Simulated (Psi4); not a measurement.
# SF4 (sulfur tetrafluoride): MP2/6-311+G(d,p)

What is the vertical ionisation energy of SF4 (sulfur tetrafluoride) at MP2/6-311+G**? 

Program for the calculation: Psi4 1.11.

1 further run of the same task is left out (set aside as unsound or not needed).

## 1. The system as given

SF4 has 5 atoms, charge 0, and is taken as a singlet. As SMILES, `FS(F)(F)F`. The shape is that of a PBE0-D4/def2-TZVP optimisation.

Bond lengths: F1–S2 1.553 Å, S2–F3 1.649 Å, S2–F4 1.649 Å, S2–F5 1.553 Å. Angles: F1–S2–F3 87.6°, F1–S2–F4 87.6°, F1–S2–F5 101.3°, F3–S2–F4 172.5°, F3–S2–F5 87.6°, F4–S2–F5 87.6°.

## 2. The energy at MP2/6-311+G(d,p)

Contents of f4s.xyz:

```xyz
5
F4S
F     -0.561200    -0.228000     1.172800
S      0.064000    -0.357400    -0.243000
F      1.536700    -0.462000     0.491400
F     -1.440100    -0.077300    -0.858200
F      0.400600     1.124600    -0.563100
```

Contents of job.py:

```python
import psi4

psi4.set_memory(1600000000)
psi4.set_num_threads(1)
psi4.core.set_output_file('f4s.out', False)

with open('f4s.xyz') as f:
    atoms = ''.join(f.readlines()[2:])
molecule = psi4.geometry('0 1\n' + atoms + 'symmetry c1')

psi4.set_options({
    'basis': '6-311+G**',
    'puream': True,
    'e_convergence': 1e-09,
    'd_convergence': 1e-08,
    'scf_type': 'pk',
    'num_frozen_docc': 9,
    'mp2_type': 'conv',
})

result = psi4.energy("mp2")
print(f'mp2 energy: {result:.10f} Eh')
```

On the command line:

```sh
$ python job.py
```

f4s.out:

```text
[...]
  Running in c1 symmetry.
[...]
  Nuclear repulsion =  298.719038940446751
[...]
  Multiplicity = 1
[...]
  Nalpha       = 26
  Nbeta        = 26
[...]
    Number of basis functions: 118
[...]
   @RHF iter   1:  -795.09205122188746   -3.20973e-02   5.83946e-03 DIIS/ADIIS
[...]
   @RHF iter  11:  -795.26330807048680   -2.29647e-11   8.92062e-09 DIIS
[...]
    Orbital Energies [Eh]
    ---------------------
    Doubly Occupied:
       1A    -92.324388     2A    -26.413789     3A    -26.413775
       4A    -26.322710     5A    -26.322685     6A     -9.295083
       7A     -6.975537     8A     -6.975292     9A     -6.972015
      10A     -1.789277    11A     -1.717524    12A     -1.633441
      13A     -1.616802    14A     -1.081470    15A     -0.873903
      16A     -0.869765    17A     -0.853707    18A     -0.799259
      19A     -0.743933    20A     -0.741115    21A     -0.741062
      22A     -0.672592    23A     -0.672360    24A     -0.664321
      25A     -0.658359    26A     -0.521816
[...]
  @RHF Final Energy:  -795.26330807048680
   => Energetics <=
    Nuclear Repulsion Energy =            298.7190389404467510
    One-Electron Energy =               -1698.6327358850508062
    Two-Electron Energy =                 604.6503888741171977
    Total Energy =                       -795.2633080704868007
[...]
 Multipole Moments:
 ------------------------------------------------------------------------------------
     Multipole            Electronic (a.u.)      Nuclear  (a.u.)        Total (a.u.)
 ------------------------------------------------------------------------------------
 L = 1.  Multiply by 2.5417464519 to convert [e a0] to [Debye]
 Dipole X            :         -0.0255973            0.0908802            0.0652830
 Dipole Y            :          0.1435628           -0.5074810           -0.3639182
 Dipole Z            :          0.0977201           -0.3450325           -0.2473124
 Magnitude           :                                                    0.4448165
[...]
	SCS-MP2 Total Energy (a.u.)        :  -796.21800323766990
	SOS-MP2 Total Energy (a.u.)        :  -796.12702482269685
	SCSN-MP2 Total Energy (a.u.)       :  -795.74367410154514
[...]
	SOS-PI-MP2 Total Energy (a.u.)     :  -796.27097761473192
[...]
	MP2 Total Energy (a.u.)            :  -796.25600727558128
[...]
```

On the terminal:

```text
mp2 energy: -796.2560072756 Eh
```

It took 7.5 s on 1 thread of Intel Xeon 6975P-C (Granite Rapids), shared host; peak memory 1 GiB.

## 3. The doublet cation at the same level

Contents of calc.in:

```
memory 1.6 GB

molecule {
  1 2
  F     -0.561200    -0.228000     1.172800
  S      0.064000    -0.357400    -0.243000
  F      1.536700    -0.462000     0.491400
  F     -1.440100    -0.077300    -0.858200
  F      0.400600     1.124600    -0.563100
  symmetry c1
}

set basis 6-311+G**
set reference uhf
set puream true
set e_convergence 1e-09
set d_convergence 1e-08
set scf_type pk
set num_frozen_docc 9
set mp2_type conv
set maxiter 100

E = energy("mp2")
```

On the command line:

```sh
$ psi4 calc.in calc.out -n 1
```

calc.out:

```text
[...]
  Running in c1 symmetry.
[...]
  Nuclear repulsion =  298.719038940446751
[...]
  Multiplicity = 2
[...]
  Nalpha       = 26
  Nbeta        = 25
[...]
    Number of basis functions: 118
[...]
   @UHF iter   1:  -794.49373356594174    5.66220e-01   6.80497e-03 ADIIS/DIIS
[...]
   @UHF iter  18:  -794.80587227305671   -7.04858e-12   7.32931e-09 DIIS
[...]
   @S^2 Observed:                8.406373447E-01
[...]
    Orbital Energies [Eh]
    ---------------------
    Alpha Occupied:
       1A    -92.648544     2A    -26.693303     3A    -26.693286
       4A    -26.673099     5A    -26.673084     6A     -9.618243
       7A     -7.304801     8A     -7.299518     9A     -7.292204
      10A     -2.070046    11A     -1.994026    12A     -1.967836
      13A     -1.949557    14A     -1.387095    15A     -1.194622
      16A     -1.145242    17A     -1.132417    18A     -1.078299
      19A     -1.074885    20A     -1.035127    21A     -1.000904
      22A     -0.998933    23A     -0.987704    24A     -0.967860
      25A     -0.967509    26A     -0.903053
    Alpha Virtual:
[...]
  @UHF Final Energy:  -794.80587227305671
   => Energetics <=
    Nuclear Repulsion Energy =            298.7190389404467510
    One-Electron Energy =               -1683.1015564135218483
    Two-Electron Energy =                 589.5766452000183335
    Total Energy =                       -794.8058722730567069
  UHF NO Occupations:
  HONO-2 :   24  A 1.9918131
  HONO-1 :   25  A 1.9636680
[...]
 Multipole Moments:
 ------------------------------------------------------------------------------------
     Multipole            Electronic (a.u.)      Nuclear  (a.u.)        Total (a.u.)
 ------------------------------------------------------------------------------------
 L = 1.  Multiply by 2.5417464519 to convert [e a0] to [Debye]
 Dipole X            :          0.0704407            0.0908802            0.1613209
 Dipole Y            :         -0.3939728           -0.5074810           -0.9014538
 Dipole Z            :         -0.2679095           -0.3450325           -0.6129420
 Magnitude           :                                                    1.1019716
[...]
	SCS-MP2 Total Energy (a.u.)        :  -795.73120507796386
	SOS-MP2 Total Energy (a.u.)        :  -795.64236154059176
	SCSN-MP2 Total Energy (a.u.)       :  -795.27496615038149
[...]
	SOS-PI-MP2 Total Energy (a.u.)     :  -795.78177641851426
[...]
	MP2 Total Energy (a.u.)            :  -795.76947727478557
[...]
```

It took 11 s on 1 thread of Intel Xeon 6975P-C (Granite Rapids), shared host; peak memory 1 GiB.

## 4. Results

Level: MP2/6-311+G**, 9 core orbitals frozen.

| quantity | value |
| --- | --- |
| singlet SF4: total energy | -796.25601 Eh |
| singlet SF4: HOMO energy (Hartree–Fock orbitals) | -14.20 eV |
| singlet SF4: LUMO energy (Hartree–Fock orbitals) | 1.27 eV |
| singlet SF4: HOMO–LUMO gap (Hartree–Fock orbitals) | 15.47 eV |
| singlet SF4: correlation energy (9 core orbitals frozen) | -992.7 mEh |
| doublet cation: total energy | -795.76948 Eh |
| doublet cation: HOMO energy (Hartree–Fock orbitals) (highest over α and β) | -24.57 eV |
| doublet cation: LUMO energy (Hartree–Fock orbitals) (lowest over α and β) | -10.65 eV |
| doublet cation: correlation energy (9 core orbitals frozen) | -963.6 mEh |
| doublet cation: ⟨S²⟩ of the reference determinant | 0.841 |
| vertical ionisation energy (to the doublet cation) | 13.239 eV |

What this shows: The vertical ionisation energy comes to 13.24 eV (1277 kJ/mol).
